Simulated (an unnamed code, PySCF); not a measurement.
System: sum formula SiH2F (charge 0, doublet). It need not be the lowest isomer of its formula. 
Structure (B3LYP-D3(BJ)/def2-TZVP (unnamed code) minimum search):
```xyz
4

Si    -0.5385     0.0714     0.0610
F      1.0565     0.0226    -0.1590
H     -1.1564    -0.8876    -0.8929
H     -0.8130    -0.3159     1.4703
```
Charge 0, spin multiplicity 2.


Quantity: enthalpy of formation at 298 K (from the atomisation energy, B3LYP-D3(BJ)/def2-TZVP harmonic zero-point and thermal terms from PySCF, and the atoms' enthalpies of formation in the G2/97 table, which holds older values for B and Si; no spin-orbit terms, and no core term in the frozen-core levels), in kcal/mol. Cores are frozen in the correlated levels unless marked. UHF or UKS for open shells. Spin-orbit coupling is left out. Non-relativistic. The coupled-cluster limit lacks core correlation, which all-electron functionals hold. CBS(X,Y): correlation extrapolated as X^-3; Hartree-Fock from the larger set (for Q and 5 zeta extrapolated as (X+1)exp(-9√X)).

```tsv
level	program	enthalpy of formation at 298 K (kcal/mol)	minus last row
HF/cc-pV(D+d)Z	unnamed code	34.7	80.5
PBE-D3(BJ)/def2-TZVPD	unnamed code + dftd3	-43.8	2.0
PBE0-D4/def2-TZVPD	unnamed code + dftd4	-39.2	6.6
r2SCANh/def2-TZVPD	unnamed code	-43.7	2.1
PBE-QIDH/def2-TZVPD	unnamed code	-38.6	7.2
MP2/def2-TZVPPD	unnamed code	-42.8	3.0
SCS-MP2/def2-SVPD	unnamed code	-28.5	17.3
CCSD/cc-pV(D+d)Z	unnamed code	-12.7	33.1
CCSD(T)/6-31G*	unnamed code	-11.6	34.2
CCSD(T)/CBS(cc-pV(Q+d)Z,cc-pV(5+d)Z)	unnamed code	-45.8	0.0
```
